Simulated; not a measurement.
The input (input.yaml):

```yaml
crystal:
  periodic: [false, false, false]
  atoms:
    - { symbol: Si, position_ang: [0.0, 0.0, 0.0] }
    - { symbol: Cl, position_ang: [1.2713, 0.0, 1.9526] }
    - { symbol: H, position_ang: [1.6559, 0.0, 0.1178] }
    - { symbol: H, position_ang: [-0.6877, 1.1914, -0.4862] }
    - { symbol: H, position_ang: [-0.6877, -1.1914, -0.4862] }
basis:
  gaussian: { orbitals: cc-pVDZ }
hamiltonian:
  xc: pbe0
relax:
  f_tol: 0.15
  max_steps: 25
  restrain:
    - { distance: [1, 2], at: 2.57, k: 30.0 }
    - { distance: [0, 1], at: 2.13, k: 30.0 }
    - { distance: [0, 2], at: 1.46, k: 30.0 }
```

Launched with:

```bash
$ dft run input.yaml --threads 1 --pin off --max-ram 2048MiB --backend cpu --events-out ev --progress --plain --runs-dir out
```

Hardware: 1 thread of Arm Neoverse V1, on a shared host.

Problem. Roughly how long does this run take, and how much memory?

Solution. 10 s, with a peak of 0.1 GiB, for 6 ionic steps.
